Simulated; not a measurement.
`CCCCC(C)C` + CH₃NH₂ → `CCCCNC` + `CCC`  (substitution at a C–C bond)

Calculated with an electronic-structure code (gas phase, PBE0-D4/def2-TZVP geometries, no zero-point term in ΔE). CBS: MP2 limit from def2 TZ/QZ plus the TZ coupled-cluster correction, frozen cores. Each species was taken in one conformer, which may not be the lowest.

`CCCCC(C)C`:

Z-matrix (Å, degrees):
```
C
C 1 1.519
H 1 1.094 2 111.1
H 1 1.094 2 111.1 3 -119.5
H 1 1.092 2 111.7 3 120.2
C 2 1.520 1 113.0 3 59.8
H 2 1.096 1 109.7 3 -178.1
H 2 1.096 1 109.6 3 -62.2
C 6 1.520 2 113.1 1 -179.8
H 6 1.096 2 108.8 1 -57.1
H 6 1.098 2 109.2 1 58.2
C 9 1.526 6 115.2 2 -175.8
H 9 1.097 6 108.7 2 -53.8
H 9 1.099 6 109.4 2 61.3
C 12 1.522 9 112.3 6 -62.9
C 12 1.522 9 110.4 6 173.4
H 12 1.099 9 107.6 6 55.8
H 15 1.093 12 111.0 9 -178.9
H 15 1.092 12 112.2 9 60.7
H 15 1.095 12 110.5 9 -59.6
H 16 1.093 12 111.4 9 -177.8
H 16 1.095 12 110.6 9 62.5
H 16 1.093 12 111.4 9 -57.2
```

CH₃NH₂:

Z-matrix (Å, degrees):
```
C
N 1 1.453
H 1 1.092 2 109.4
H 1 1.100 2 115.4 3 -121.6
H 1 1.092 2 109.4 3 116.8
H 2 1.012 1 110.6 3 62.6
H 2 1.012 1 110.6 3 -179.3
```

`CCCCNC`:

Z-matrix (Å, degrees):
```
C
C 1 1.519
H 1 1.092 2 111.4
H 1 1.095 2 111.3 3 -120.4
H 1 1.092 2 111.1 3 119.6
C 2 1.524 1 113.8 3 65.3
H 2 1.095 1 109.5 3 -173.2
H 2 1.094 1 109.2 3 -56.8
C 6 1.519 2 114.7 1 -60.3
H 6 1.097 2 109.2 1 177.3
H 6 1.096 2 109.7 1 61.6
N 9 1.447 6 111.8 2 -57.6
H 9 1.096 6 109.9 2 61.9
H 9 1.105 6 109.0 2 177.6
C 12 1.444 9 113.1 6 -178.6
H 12 1.013 9 109.4 6 -55.7
H 15 1.092 12 110.0 9 176.7
H 15 1.104 12 114.0 9 54.8
H 15 1.094 12 109.5 9 -65.4
```

`CCC`:

```xyz
11

C    -0.486    0.421    1.113
C     0.072    0.534   -0.296
C     0.432   -0.816   -0.893
H     0.238   -0.047    1.786
H    -1.392   -0.192    1.129
H    -0.740    1.400    1.526
H    -0.659    1.035   -0.940
H     0.958    1.178   -0.288
H     0.832   -0.716   -1.906
H    -0.443   -1.470   -0.944
H     1.187   -1.326   -0.287
```

```json
{"species": "`CCCCC(C)C`", "HF/def2-TZVPP energy (Eh)": "-274.50355"}
{"species": "CH₃NH₂", "HF/def2-TZVPP energy (Eh)": "-95.25712"}
{"species": "`CCCCNC`", "HF/def2-TZVPP energy (Eh)": "-251.44357"}
{"species": "`CCC`", "HF/def2-TZVPP energy (Eh)": "-118.31060"}
```

Work out ΔE.

ΔE = (-251.44357) + (-118.31060) − (-274.50355) − (-95.25712) = 0.00650 Eh = +17.1 kJ/mol. CCSD(T)/CBS gives +27.5 kJ/mol.

Largest T1 diagnostic among the species: 0.009.

In def2-TZVPP, CCSD(T) changes the Hartree–Fock value by +7.7 kJ/mol (the triples alone add +0.8 kJ/mol) and MP2 changes it by +10.1 kJ/mol.

Wall-clock times of runs on species here (7 to 23 atoms): PBE0-D4/def2-TZVPP single point (4 runs), 1.1 to 7.5 s each on 2 to 3 threads, plus one NVIDIA H100 GPU for 2 of the runs; PBE0-D4/def2-TZVP relaxation (4 runs), 4.4 to 12 s each on 2 to 3 threads, plus one NVIDIA H100 GPU for 2 of the runs; CCSD(T)/def2-TZVPP single point (4 runs), 7 to 55 s each on 2 to 3 threads, plus one NVIDIA H100 GPU for 2 of the runs; PBE0-D4/def2-TZVP vibrational analysis (2 runs), 25 s to 1.7 min each on 2 threads. The processor was AMD EPYC 7R13 (where recorded). Some hosts and some GPUs were shared with other jobs. The program was a development build.
